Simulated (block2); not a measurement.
**BCl2 (SMILES Cl[B]Cl): DMRG/STO-6G**

What is the vertical ionisation energy of BCl2 at DMRG/STO-6G? Input form: a Python script.

Program for the calculation: block2 0.5.4.

5 further runs of the same task are left out: 1 that didn't finish, 4 set aside as unsound or not needed.

**1. The system as given**

BCl2 has 3 atoms, charge 0, and is taken as a doublet. SMILES: `Cl[B]Cl`. The shape is that of a PBE0-D4/def2-TZVP optimisation.

Bond lengths: Cl1–B2 1.720 Å, B2–Cl3 1.720 Å. Angles: Cl1–B2–Cl3 125.4°.

**2. A single-point energy at DMRG/STO-6G**

Contents of dmrg.py:

```python
import numpy as np
from pyscf import cc, dft, gto, mcscf, mp, scf
from pyblock2._pyscf.ao2mo import integrals as itg
from pyblock2.driver.core import DMRGDriver, SymmetryTypes
from scipy.stats import linregress

geom = """
Cl     0.70203326    -2.88296618     0.05669178
B     -0.87664395    -0.09505322    -0.48547064
Cl     0.15401268     2.85556515     0.40383447
"""
mol = gto.M(
    atom=geom,
    basis="sto-6g",
    unit="bohr",
    charge=0,
    spin=1,
    verbose=3,
    max_memory=2000,
)
print("basis functions               : %d" % (mol.nao))
mf = scf.ROHF(mol)
mf.conv_tol = 1e-10
mf.max_cycle = 200
mf.kernel()
if not mf.converged:
    mf = mf.newton().run(mf.mo_coeff, mf.mo_occ)
print(f"E(HF)                         : {mf.e_tot:.10f}")
ref = scf.UHF(mol).run(mf.make_rdm1(), conv_tol=1e-10)
pt = mp.MP2(ref, frozen=11).run()
mycc = cc.CCSD(ref, frozen=11)
mycc.max_cycle = 150
mycc.kernel()
print(f"E(MP2)                        : {pt.e_tot:.10f}")
if mycc.converged:
    print(f"CCSD total energy             : {mycc.e_tot:.10f}")
    print("CCSD(T) total energy          : %.10f" % (mycc.e_tot + mycc.ccsd_t()))
ks = dft.UKS(mol, xc="lda,vwn5").set(conv_tol=1e-9, verbose=3).run(mf.make_rdm1())
if ks.converged:
    print("E(SVWN5)                      : %.8f" % (ks.e_tot))
ks = dft.UKS(mol, xc="blyp").set(conv_tol=1e-9, verbose=3).run(mf.make_rdm1())
if ks.converged:
    print("E(BLYP)                       : %.8f" % (ks.e_tot))
ks = dft.UKS(mol, xc="wb97x").set(conv_tol=1e-9, verbose=3).run(mf.make_rdm1())
if ks.converged:
    print("E(wB97X)                      : %.8f" % (ks.e_tot))
ks = dft.UKS(mol, xc="m06l").set(conv_tol=1e-9, verbose=3).run(mf.make_rdm1())
if ks.converged:
    print(f"E(M06-L)                      : {ks.e_tot:.8f}")
occ_no, mo = mcscf.addons.make_natural_orbitals(mp.MP2(mf.to_uhf(), frozen=11).run())
mf.mo_coeff = mo
ncas, n_elec, spin, ecore, h1e, g2e, orb_sym = itg.get_rhf_integrals(mf, ncore=11, ncas=12, pg_symm=False, g2e_symm=1)
drv = DMRGDriver(scratch="./tmp", symm_type=SymmetryTypes.SU2, stack_mem=1500 << 20, n_threads=1)
idx = drv.orbital_reordering(h1e, g2e, method="fiedler")
print("orbital order:", idx.tolist())
h1e = h1e[np.ix_(idx, idx)]
g2e = g2e[np.ix_(idx, idx, idx, idx)]
orb_sym = np.array(orb_sym)[idx]
drv.initialize_system(n_sites=ncas, n_elec=n_elec, spin=spin, orb_sym=orb_sym)
mpo = drv.get_qc_mpo(h1e=h1e, g2e=g2e, ecore=ecore, iprint=1)
occs = np.array([1.9] * 8 + [1.0] * 1 + [0.1] * 3)[idx]
mps = drv.get_random_mps(tag="GS", bond_dim=75, nroots=1, occs=occs)
bond_dims = [75] * 4 + [100] * 4
noises = [0.0001] * 4 + [1e-05] * 4 + [0]
thrds = [1e-09] * 8
e = drv.dmrg(mpo, mps, n_sweeps=14, tol=1e-06, bond_dims=bond_dims, noises=noises, thrds=thrds, iprint=1)
ms, dws, es = drv.get_dmrg_results()
print("DW                            : %.3e" % (dws[-1]))
print(f"E(final)                      : {e:.10f}")
dm1 = drv.get_1pdm(mps)
print("natural occupations           :", np.round(np.linalg.eigvalsh(dm1)[::-1], 5).tolist())
c_act = mf.mo_coeff[:, 11:23][:, idx]
dm_ao = c_act @ dm1 @ c_act.T + 2 * mf.mo_coeff[:, :11] @ mf.mo_coeff[:, :11].T
print("dipole / D                    :", np.round(scf.hf.dip_moment(mol, dm_ao, verbose=0), 4).tolist())
print(f"largest bipartite entropy     : {max(drv.get_bipartite_entanglement(mps)):.4f}")
mps = drv.adjust_mps(mps, dot=2)[0]
back = [90, 75, 60, 45]
drv.dmrg(mpo, mps, n_sweeps=4 * len(back), tol=0, bond_dims=[m for m in back for _ in range(4)], noises=[0] * (4 * len(back)), thrds=[1e-9] * (4 * len(back)), iprint=1)
ms, dws, es = drv.get_dmrg_results()
ms, dws, es = ms[3::4], dws[3::4], np.array(es)[3::4, 0]
fit = linregress(dws, es)
print("bond dimensions               :", np.round(ms, 1).tolist())
print("DW(M)                         :", np.round(dws, 12).tolist())
print("energies at each M            :", np.round(es, 9).tolist())
print(f"E(DW -> 0)                    : {fit.intercept:.8f}")
print("extrapolation error           : %.3e" % (abs(fit.intercept - es.min()) / 5))
ci = mcscf.CASCI(mf, 12, (9, 8))
ci.fix_spin_(ss=0.75)
ci.fcisolver.conv_tol = 1e-10
ci.fcisolver.max_cycle = 200
ci.kernel()
print("exact diagonalisation         : %.10f" % (ci.e_tot))
```

The run is started by

```sh
$ python dmrg.py
```

The program printed:

```text
basis functions               : 23
[... 2 lines left out ...]
converged SCF energy = -940.594659305513  <S^2> = 0.75377549  2S+1 = 2.0037719
[... 6 lines left out ...]
CCSD(T) total energy          : -940.6482351117
[... 2 lines left out ...]
converged SCF energy = -941.906895464217  <S^2> = 0.75258426  2S+1 = 2.0025826
[... 3 lines left out ...]
converged SCF energy = -942.141513539973  <S^2> = 0.75504009  2S+1 = 2.0050338
[... 4 lines left out ...]
integral symmetrize error =  0.0
integral cutoff error =  0.0
[... 50 lines left out ...]
dipole / D                    : [-0.6043, -0.0379, -0.3316]
[... 38 lines left out ...]
Sweep =   12 | Direction = backward | Bond dimension =   45 | Noise =  0.00e+00 | Dav threshold =  1.00e-09
Time elapsed =     11.789 | E =    -940.6483271665 | DE = 1.46e-04 | DW = 2.48122e-04

Sweep =   13 | Direction =  forward | Bond dimension =   45 | Noise =  0.00e+00 | Dav threshold =  1.00e-09
Time elapsed =     12.259 | E =    -940.6482565980 | DE = 7.06e-05 | DW = 2.13172e-04

Sweep =   14 | Direction = backward | Bond dimension =   45 | Noise =  0.00e+00 | Dav threshold =  1.00e-09
Time elapsed =     12.704 | E =    -940.6482241024 | DE = 3.25e-05 | DW = 1.88362e-04

Sweep =   15 | Direction =  forward | Bond dimension =   45 | Noise =  0.00e+00 | Dav threshold =  1.00e-09
Time elapsed =     13.166 | E =    -940.6482237740 | DE = 3.28e-07 | DW = 1.88185e-04

bond dimensions               : [90, 75, 60, 45]
DW(M)                         : [3.3406541e-05, 6.7685856e-05, 0.000112700515, 0.000188184591]
energies at each M            : [-940.648612727, -940.648566427, -940.648473243, -940.648223774]
E(DW -> 0)                    : -940.64872591
extrapolation error           : 2.264e-05
CASCI E = -940.648670458912  E(CI) = -53.2115814436839  S^2 = 0.7500000
exact diagonalisation         : -940.6486704589
```

It took 39 s on 1 thread of Arm Neoverse V1, shared host; peak memory 0.32 GiB.

**3. The singlet cation: a single-point energy at DMRG/STO-6G**

Contents of run_dmrg.py:

```python
import numpy as np
from pyscf import cc, dft, gto, mcscf, mp, scf
from pyblock2._pyscf.ao2mo import integrals as itg
from pyblock2.driver.core import DMRGDriver, SymmetryTypes

mol = gto.M(atom="""
Cl     0.371500    -1.525600     0.030000
B     -0.463900    -0.050300    -0.256900
Cl     0.081500     1.511100     0.213700
""", basis="sto-6g", charge=1, spin=0, verbose=3)
print("basis functions               : %d" % (mol.nao))
mf = scf.RHF(mol)
mf.conv_tol = 1e-10
mf.max_cycle = 200
mf.kernel()
if not mf.converged:
    mf = mf.newton().run(mf.mo_coeff, mf.mo_occ)
print(f"reference energy              : {mf.e_tot:.10f}")
# MP2, CCSD and CCSD(T) with the same frozen core
ref = mf
pt = mp.MP2(ref, frozen=11).run()
mycc = cc.CCSD(ref, frozen=11)
mycc.max_cycle = 150
mycc.kernel()
print(f"MP2 total energy              : {pt.e_tot:.10f}")
if mycc.converged:
    print("E(CCSD)                       : %.10f" % (mycc.e_tot))
    print("CCSD(T) total energy          : %.10f" % (mycc.e_tot + mycc.ccsd_t()))
    print(f"T1 diagnostic                 : {mycc.get_t1_diagnostic():.4f}")
# a few density functionals on the same geometry and basis
ks = dft.RKS(mol, xc="lda,vwn5").set(conv_tol=1e-9, verbose=3).run()
if ks.converged:
    print("E(SVWN5)                      : %.8f" % (ks.e_tot))
ks = dft.RKS(mol, xc="blyp").set(conv_tol=1e-9, verbose=3).run()
if ks.converged:
    print(f"E(BLYP)                       : {ks.e_tot:.8f}")
ks = dft.RKS(mol, xc="wb97x").set(conv_tol=1e-9, verbose=3).run()
if ks.converged:
    print("E(wB97X)                      : %.8f" % (ks.e_tot))
ks = dft.RKS(mol, xc="m06l").set(conv_tol=1e-9, verbose=3).run()
if ks.converged:
    print(f"E(M06-L)                      : {ks.e_tot:.8f}")
# rotate to MP2 natural orbitals
occ_no, mo = mcscf.addons.make_natural_orbitals(mp.MP2(mf, frozen=11).run())
mf.mo_coeff = mo
ncas, n_elec, spin, ecore, h1e, g2e, orb_sym = itg.get_rhf_integrals(mf, ncore=11, ncas=12, pg_symm=False, g2e_symm=1)
dmrg = DMRGDriver(scratch="./tmp", symm_type=SymmetryTypes.SU2, stack_mem=1500 << 20, n_threads=1)
# orbital ordering
idx = dmrg.orbital_reordering(h1e, g2e, method="gaopt")
print("orbital order:", idx.tolist())
h1e = h1e[np.ix_(idx, idx)]
g2e = g2e[np.ix_(idx, idx, idx, idx)]
orb_sym = np.array(orb_sym)[idx]
dmrg.initialize_system(n_sites=ncas, n_elec=n_elec, spin=spin, orb_sym=orb_sym)
mpo = dmrg.get_qc_mpo(h1e=h1e, g2e=g2e, ecore=ecore, iprint=1)
psi = dmrg.get_random_mps(tag="GS", bond_dim=25, nroots=1)
bond_dims = [25] * 2 + [50] * 2 + [100] * 3
noises = [0.0001] * 2 + [0.0001] * 2 + [1e-05] * 3 + [0]
thrds = [1e-08] * 7
e = dmrg.dmrg(mpo, psi, n_sweeps=13, tol=1e-06, bond_dims=bond_dims, noises=noises, thrds=thrds, iprint=1)
ms, dws, es = dmrg.get_dmrg_results()
print("DW                            : %.3e" % (dws[-1]))
print("E(final)                      : %.10f" % (e))
dm1 = dmrg.get_1pdm(psi)
print("occupation numbers            :", np.round(np.linalg.eigvalsh(dm1)[::-1], 5).tolist())
c_act = mf.mo_coeff[:, 11:23][:, idx]
dm_ao = c_act @ dm1 @ c_act.T + 2 * mf.mo_coeff[:, :11] @ mf.mo_coeff[:, :11].T
print("dipole moment (debye)         :", np.round(scf.hf.dip_moment(mol, dm_ao, verbose=0), 4).tolist())
print(f"max block entropy             : {max(dmrg.get_bipartite_entanglement(psi)):.4f}")
csf, coef = dmrg.get_csf_coefficients(psi, cutoff=0.1, iprint=1)
print(f"c0^2                          : {np.max(np.abs(coef)) ** 2:.4f}")
# exact diagonalisation in the same space
ci = mcscf.CASCI(mf, 12, (8, 8))
ci.fix_spin_(ss=0)
ci.fcisolver.conv_tol = 1e-10
ci.fcisolver.max_cycle = 200
ci.kernel()
print("FCI energy                    : %.10f" % (ci.e_tot))
```

The run is started by

```sh
$ python run_dmrg.py
```

The program printed:

```text
basis functions               : 23
converged SCF energy = -940.295454672199
reference energy              : -940.2954546722
[... 3 lines left out ...]
MP2 total energy              : -940.3767354071
[... 2 lines left out ...]
CCSD(T) total energy          : -940.3954489664
[... 1 line left out ...]
converged SCF energy = -938.361953309104
[... 1 line left out ...]
converged SCF energy = -941.63455071153
[... 1 line left out ...]
converged SCF energy = -941.71437809221
[... 1 line left out ...]
converged SCF energy = -941.852468403994
[... 4 lines left out ...]
integral symmetrize error =  0.0
integral cutoff error =  0.0
[... 35 lines left out ...]
Sweep =    5 | Direction = backward | Bond dimension =  100 | Noise =  1.00e-05 | Dav threshold =  1.00e-08
Time elapsed =      4.357 | E =    -940.3962349965 | DE = -2.28e-05 | DW = 3.50559e-06

Sweep =    6 | Direction =  forward | Bond dimension =  100 | Noise =  1.00e-05 | Dav threshold =  1.00e-08
Time elapsed =      5.771 | E =    -940.3962377481 | DE = -2.75e-06 | DW = 3.79683e-06

Sweep =    7 | Direction = backward | Bond dimension =  100 | Noise =  0.00e+00 | Dav threshold =  1.00e-07
Time elapsed =      6.933 | E =    -940.3962381737 | DE = -4.26e-07 | DW = 3.34845e-06

DW                            : 3.348e-06
E(final)                      : -940.3962381737
occupation numbers            : [1.99908, 1.99899, 1.98544, 1.98215, 1.98143, 1.96965, 1.95893, 1.94068, 0.07511, 0.05045, 0.02976, 0.02833]
dipole moment (debye)         : [-1.4183, -0.1912, -0.7896]
max block entropy             : 0.4142
DTRIE T =      0.001
Number of CSF =          2 (cutoff =       0.1)
Sum of weights of included CSF =    0.909103038116959

CSF          0 002202222022  =    0.947096277572482
CSF          1 022002222022  =   -0.110053074129287
c0^2                          : 0.8970
CASCI E = -940.396242719476  E(CI) = -52.9570123336232  S^2 = 0.0000000
FCI energy                    : -940.3962427195
```

Run time: 28 s. Hardware: 1 thread of Arm Neoverse V1, shared host; peak memory 0.3 GiB.

**4. Outcome**

At DMRG/STO-6G, 11 core orbitals frozen:

| quantity | value |
| --- | --- |
| run 1, DMRG/STO-6G: total energy | -940.64863 Eh |
| run 1, DMRG/STO-6G: dipole moment (of the density that the program reports) | 0.69 D |
| singlet cation: total energy | -940.39624 Eh |
| singlet cation: T1 diagnostic of the CCSD step | 0.028 |
| vertical ionisation energy (to the singlet cation) | 6.868 eV |

The vertical ionisation energy comes to 6.87 eV (663 kJ/mol). Only the singlet of the ionised species was computed; a triplet could lie lower. In a minimal basis such a difference can be off by several eV, whatever the method. The T1 diagnostic (singlet cation) of 0.028 is above the customary mark for such species, so a single reference may not serve.
